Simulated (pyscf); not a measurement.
**Concerted two-bond exchange: H₂Si=S + H₂S -> HS–SH + silylene (SiH₂) [singlet]**

Gas phase, singlet surface, charge 0. Bonds broken: S1–Si2, S5–H6. Bonds formed: S1–S5, S1–H6. Single points on ωB97X-D3(BJ)/def2-SVP structures (PySCF, gas phase). Correlated levels are frozen-core, on RHF or UHF. ΔMP2 is the change of the MP2 total energy from the triple- to the quadruple-zeta basis.

Transition state (Å):

```xyz
7

S     -0.0145    -0.4402     0.2514
Si    -1.9769    -0.7295     0.7948
H     -2.5459    -2.0331     0.3638
H     -2.8821     0.4231     0.5476
S      0.6941     0.7814    -1.9902
H     -0.0189     0.9105    -0.0771
H      1.9644     0.8780    -1.5451
```

One imaginary mode, 988i cm⁻¹; descent along it reached the two sides named, in the forms told below.

```json
[
 {"bond": "S1–Si2", "change": "breaks", "reactant side (Å)": "1.943", "saddle": "2.057", "product side": "2.363"},
 {"bond": "S5–H6", "change": "breaks", "reactant side (Å)": "1.350", "saddle": "2.046", "product side": "2.7"},
 {"bond": "S1–S5", "change": "forms", "reactant side (Å)": "3.9", "saddle": "2.6", "product side": "2.087"},
 {"bond": "S1–H6", "change": "forms", "reactant side (Å)": "2.7", "saddle": "1.390", "product side": "1.350"}
]
```

Electronic energies relative to the separated reactants (kJ/mol):

| level | barrier | reaction energy | reverse barrier |
|---|---|---|---|
| ωB97X-D3(BJ)/def2-TZVP | 232.1 | +223.1 | 9.0 |
| PBE/def2-TZVP | 140.9 | +216.7 | -75.8 |
| r²SCAN/def2-TZVP | 161.6 | +236.7 | -75.0 |
| B3LYP-D3(BJ)/def2-TZVP | 175.5 | +215.2 | -39.7 |
| PBE0-D3(BJ)/def2-TZVP | 175.7 | +219.9 | -44.2 |
| M06-2X/def2-TZVP | 214.7 | +213.1 | 1.7 |
| ωB97M-D3(BJ)/def2-TZVP | 229.7 | +210.2 | 19.5 |
| HF/def2-TZVP | 327.5 | +213.1 | 114.3 |
| MP2/def2-QZVPP | 197.1 | +242.9 | -45.8 |
| CCSD/def2-TZVPP | 234.3 | +214.8 | 19.5 |
| CCSD(T)/def2-TZVPP | 199.5 | +220.4 | -21.0 |
| CCSD(T)/def2-TZVPP + ΔMP2(QZVPP) | 194.3 | +221.5 | -27.2 |

With CCSD(T)/def2-TZVPP + ΔMP2(QZVPP) energies and thermal terms (ideal gas, 1 atm, RRHO with modes under 100 cm⁻¹ raised to 100, one conformer, R ln 2 for chiral ones without a mode under 150 cm⁻¹), in kJ/mol:

```json
[
 {"T (K)": "298", "ΔH‡": "191.4", "ΔG‡": "230.2", "ΔH": "+216.5", "ΔG": "+212.7"},
 {"T (K)": "600", "ΔH‡": "194.6", "ΔG‡": "268.3", "ΔH": "+217.4", "ΔG": "+208.5"},
 {"T (K)": "900", "ΔH‡": "197.8", "ΔG‡": "304.5", "ΔH": "+218.1", "ΔG": "+204.0"},
 {"T (K)": "1200", "ΔH‡": "201.0", "ΔG‡": "339.6", "ΔH": "+218.7", "ΔG": "+199.1"}
]
```

On the product side the descent ends in an adduct with a S–Si contact, 100.5 kJ/mol under the separated species and 109.5 kJ/mol under the saddle at ωB97X-D3(BJ)/def2-TZVP. At PBE, r²SCAN, B3LYP-D3(BJ), PBE0-D3(BJ), MP2, CCSD(T), CCSD(T) the saddle lies under the separated products, which points to a path from their complex (located at ωB97X-D3(BJ) alone), and parting the products costs more than the saddle. What is counted as broken (S–Si) persists as a longer contact in the product adduct; parting that adduct is a step of its own. The reactants may also form a dative adduct at H₂Si=S; it and routes through it were not searched. The same reactants have a lower exit, to HS–SiH₂–SH (barrier -14.4 kJ/mol at ωB97M-D3(BJ)/def2-TZVP, against +229.7 kJ/mol here). One saddle was located; it need not be the lowest between these sides. A restricted solution here is unstable towards spin polarisation, so biradical character is likely and single-reference numbers are less safe. The CCSD(T) − MP2 part came from the unnamed code, without density fitting, on the same reference.
